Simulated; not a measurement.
in.yaml

```yaml
crystal:
  periodic: [false, false, false]
  atoms:
    - {symbol: Al, position_ang: [0.000000, 0.000000, 0.000000]}
    - {symbol: As, position_ang: [0.000000, 0.000000, 3.166000]}
basis:
  gaussian: {orbitals: STO-3G}
total_charge: 1
magnetization: {spin_polarized: false, initial_magnetization: 4}
correlation: {method: fic_nevpt4_sd, electrons: outside_noble_gas, active_space: {window: {electrons: 7, orbitals: 7}}}
```

```sh
$ dft run in.yaml --threads 1 --pin off --events-out ev --progress --plain --max-ram 2393MiB
```

Problem. What does the program do with this input?

Solution. Refused. The input was made wrong on purpose (multiplicity of wrong parity), so the run isn't a sound calculation of what was asked.
```
Error: a molecule whose nuclei and cores have a total charge of 46 cannot have a net charge of 1 together with 4 unpaired electrons
```

Run time: the calculation behind this (2 atoms in its input) lasted 0.03 s of wall time on one thread of Arm Neoverse V2. The host was shared, and the program was a development build.
